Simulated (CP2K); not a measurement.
**C2ClF3 (chlorotrifluoroethylene) at MNDOD**

Aim: the vertical electron affinity of C2ClF3 (chlorotrifluoroethylene) at MNDOD, from 2 runs. 

Program for the calculation: CP2K 2026.2.

2 further runs of the same task are left out: 1 that didn't finish, 1 set aside as unsound or not needed.

**1. The structure to begin with**

The species is C2ClF3 (6 atoms), meant as a singlet with charge 0. SMILES: `FC(F)=C(F)Cl`. The shape is that of a GFN2-xTB optimisation.

Bond lengths: F1–C2 1.321 Å, C2–F3 1.321 Å, C2–C4 1.332 Å, C4–F5 1.334 Å, C4–Cl6 1.708 Å. Angles: F1–C2–F3 111.5°, F1–C2–C4 124.9°, F3–C2–C4 123.6°, C2–C4–F5 120.5°, C2–C4–Cl6 124.2°, F5–C4–Cl6 115.3°.

**2. Energy and gradient at MNDOD**

The input, calc.inp:

```
&FORCE_EVAL
   METHOD QUICKSTEP
   &DFT
      &QS
         METHOD MNDOD
         EPS_DEFAULT 1.0E-10
         &SE
            &COULOMB
               CUTOFF [angstrom] 50
               RC_RANGE [angstrom] 0
            &END
            &EXCHANGE
               CUTOFF [angstrom] 50
               RC_RANGE [angstrom] 0
            &END
         &END
      &END
      &POISSON
         PERIODIC NONE
         POISSON_SOLVER ANALYTIC
      &END
      &SCF
         SCF_GUESS ATOMIC
         EPS_SCF 1.0E-06
         MAX_SCF 100
         &DIAGONALIZATION
            ALGORITHM STANDARD
         &END
         &MIXING
            METHOD DIRECT_P_MIXING
            ALPHA 0.4
         &END
      &END
      &PRINT
         &MOMENTS
            PERIODIC F
            REFERENCE COM
            MAX_MOMENT 1
         &END
         &MO ON
            ENERGIES T
            OCCUPATION_NUMBERS T
            NDIGITS 6
            &EACH
               QS_SCF 0
            &END
            ADD_LAST NUMERIC
         &END
         &HIRSHFELD OFF
         &END
      &END
   &END
   &SUBSYS
      &CELL
         ABC 18.5 19.6 17.8
         PERIODIC NONE
      &END
      &COORD
         F      0.753500    -1.669170     0.131800
         C     -0.077040    -0.646760     0.235640
         F     -1.177330    -0.979550     0.887500
         C      0.151140     0.571920    -0.249990
         F      1.284840     0.841200    -0.899610
         Cl    -0.935120     1.882370    -0.105330
      &END
      &TOPOLOGY
         &CENTER_COORDINATES
         &END
      &END
   &END
   &PRINT
      &FORCES ON
      &END
   &END
&END

&GLOBAL
   PROJECT calc
   RUN_TYPE ENERGY_FORCE
   PRINT_LEVEL MEDIUM
&END
```

Run with:

```sh
$ OMP_NUM_THREADS=1 cp2k.psmp calc.inp > calc.out
```

The program printed, cut to the lines that bear on the results:

```text
CP2K| version string:                                       CP2K version 2026.2
[...]
 GLOBAL| Method name                                                        CP2K
[...]
 GLOBAL| Run type                                                   ENERGY_FORCE
[...]
                             - Atoms:                                          6
[...]
                             - Spherical basis functions:                     29
[...]
 Number of electrons:                                                         36
[...]
     1 P_Mix/Diag. 0.40E+00    0.0     0.65976492       -66.1556333488 -6.62E+01
[...]
    15 DIIS/Diag.  0.11E-06    0.0     0.00000021       -71.9728136108 -1.39E-12
  *** SCF run converged in    15 steps ***
  Core-core repulsion energy [eV]:                           3105.88657071236094
  Core Hamiltonian energy [eV]:                             -3275.34789120445657
  Two-electron integral energy [eV]:                        -3578.03707581446179
  Electronic energy [eV]:                                   -5064.36642911168747
  Total energy [eV]:                                        -1958.47985839932676
  Atomic reference energy [eV]:                              1952.88661545751825
  Heat of formation [kcal/mol]:                              -128.98325661432429
[...]
 SE_DIPOLE| Moment [Debye]          0.65538961      -0.74589186      -0.10083689
 SE_DIPOLE| Derivative [a.u.]       0.00000000       0.00000000       0.00000000
 ENERGY| Total FORCE_EVAL ( QS ) energy [hartree]            -71.972813610780577
 FORCES| Atomic forces [hartree/bohr]
 FORCES|   Atom     x               y               z               |f|
 FORCES|      1 -2.55559015E-03 -4.11135289E-03  2.52275306E-03   5.45880451E-03
 FORCES|      2 -1.36438072E-02 -5.47503362E-02  2.35148776E-02   6.11285716E-02
 FORCES|      3 -1.34889111E-03 -7.41270202E-03  2.94138010E-03   8.08822449E-03
 FORCES|      4  3.74914688E-02  4.42468314E-02 -3.22488529E-02   6.63579749E-02
 FORCES|      5 -1.62613397E-02  8.69726356E-03  5.49586773E-03   1.92426122E-02
 FORCES|      6 -3.68184058E-03  1.33302961E-02 -2.22602556E-03   1.40074243E-02
 FORCES| Sum     1.27675648E-15 -5.55111512E-16 -8.88178420E-16
 FORCES| Total atomic force                                       1.65139844E-15
[...]
```

Wall time 0.22 s (1 thread of Arm Neoverse V2, shared host).

**3. The doublet anion at the same level**

The input, gas.inp:

```
&GLOBAL
  PROJECT gas
  RUN_TYPE ENERGY_FORCE
  PRINT_LEVEL MEDIUM
&END GLOBAL

&FORCE_EVAL
  METHOD Quickstep
  &DFT
    CHARGE -1
    MULTIPLICITY 2
    LSD T
    &QS
      METHOD MNDOD
      EPS_DEFAULT 1.0E-10
      &SE
        &COULOMB
          CUTOFF [angstrom] 50
          RC_RANGE [angstrom] 0
        &END COULOMB
        &EXCHANGE
          CUTOFF [angstrom] 50
          RC_RANGE [angstrom] 0
        &END EXCHANGE
      &END SE
    &END QS
    &POISSON
      PERIODIC NONE
      POISSON_SOLVER ANALYTIC
    &END POISSON
    &SCF
      SCF_GUESS ATOMIC
      EPS_SCF 1.0E-06
      MAX_SCF 40
      &OT
        MINIMIZER CG
        PRECONDITIONER FULL_SINGLE_INVERSE
      &END OT
      &OUTER_SCF
        EPS_SCF 1.0E-06
        MAX_SCF 10
      &END OUTER_SCF
    &END SCF
    &PRINT
      &MOMENTS
        PERIODIC F
        REFERENCE COM
        MAX_MOMENT 1
      &END MOMENTS
      &MO_CUBES
        NLUMO 3
        NHOMO -1
        WRITE_CUBE F
      &END MO_CUBES
      &HIRSHFELD OFF
      &END HIRSHFELD
    &END PRINT
  &END DFT
  &SUBSYS
    &CELL
      ABC 18.5 19.6 17.8
      PERIODIC NONE
    &END CELL
    &COORD
      F      0.753500    -1.669170     0.131800
      C     -0.077040    -0.646760     0.235640
      F     -1.177330    -0.979550     0.887500
      C      0.151140     0.571920    -0.249990
      F      1.284840     0.841200    -0.899610
      Cl    -0.935120     1.882370    -0.105330
    &END COORD
    &TOPOLOGY
      &CENTER_COORDINATES
      &END CENTER_COORDINATES
    &END TOPOLOGY
  &END SUBSYS
  &PRINT
    &FORCES ON
    &END FORCES
  &END PRINT
&END FORCE_EVAL
```

Run with:

```sh
$ OMP_NUM_THREADS=1 cp2k.psmp -i gas.inp > gas.out 2>&1
```

The program printed, cut to the lines that bear on the results:

```text
CP2K| version string:                                       CP2K version 2026.2
[...]
 GLOBAL| Method name                                                        CP2K
[...]
 GLOBAL| Run type                                                   ENERGY_FORCE
[...]
                             - Atoms:                                          6
[...]
                             - Spherical basis functions:                     29
[...]
 Number of electrons:                                                         19
[...]
     1 OT CG       0.80E-01    0.0     0.13520681       -67.0379419123 -6.70E+01
[...]
    34 OT CG       0.39E+00    0.0     0.00000061       -72.0211898359 -2.25E-10
  *** SCF run converged in    34 steps ***
  Core-core repulsion energy [eV]:                           3105.88657071236094
  Core Hamiltonian energy [eV]:                             -3326.79010861712550
  Two-electron integral energy [eV]:                        -3477.78540904958618
  Electronic energy [eV]:                                   -5065.68281314191881
  Total energy [eV]:                                        -1959.79624242955788
  Atomic reference energy [eV]:                              1952.88661545751825
  Heat of formation [kcal/mol]:                              -159.33979591376058
[...]
 SE_DIPOLE| Moment [Debye]          0.79765537      -1.11086952      -0.06132330
 SE_DIPOLE| Derivative [a.u.]       0.00000000       0.00000000       0.00000000
 *** WARNING in qs_scf_post_se.F:140 :: Printing of MO cube files not ***
 *** implemented for Semi-Empirical method.                           ***
 ENERGY| Total FORCE_EVAL ( QS ) energy [hartree]            -72.021189835939623
 FORCES| Atomic forces [hartree/bohr]
 FORCES|   Atom     x               y               z               |f|
 FORCES|      1  8.81468696E-03 -2.00605181E-02  1.70769165E-03   2.19781551E-02
 FORCES|      2 -2.14327219E-02 -7.21606212E-02  3.27207862E-02   8.20802453E-02
 FORCES|      3 -1.69796139E-02 -1.47620968E-02  1.29955778E-02   2.59829142E-02
 FORCES|      4  4.23480658E-02  6.92942213E-02 -4.23347769E-02   9.15821004E-02
 FORCES|      5 -3.85851403E-03  1.66507254E-02 -3.13672700E-03   1.73773946E-02
 FORCES|      6 -8.89190287E-03  2.10382894E-02 -1.95255183E-03   2.29235254E-02
 FORCES| Sum    -2.05391260E-15  0.00000000E+00 -7.49400542E-16
 FORCES| Total atomic force                                       2.18635727E-15
[...]
```

Wall time 1.3 s (1 thread of Arm Neoverse V2, shared host).

**4. What came out**

At MNDOD:

| quantity | value |
| --- | --- |
| singlet C2ClF3: total energy | -71.97281 Eh |
| singlet C2ClF3: dipole moment | 1.00 D |
| singlet C2ClF3: HOMO energy | -10.50 eV |
| singlet C2ClF3: heat of formation at this unrelaxed shape | -129.0 kcal/mol |
| singlet C2ClF3: largest force on an atom | 3.412 eV/Å |
| doublet anion: total energy | -72.02119 Eh |
| doublet anion: heat of formation at this unrelaxed shape | -159.3 kcal/mol |
| doublet anion: largest force on an atom | 4.709 eV/Å |
| vertical electron affinity (to the doublet anion) | 1.316 eV |

In words: At fixed nuclei the extra electron is bound by 1.32 eV (30 kcal/mol). The largest force (singlet C2ClF3) is 3.41 eV/Å: the shape isn't a stationary point for this species at this level. A minimal valence basis can't be trusted even for the sign of an electron affinity.
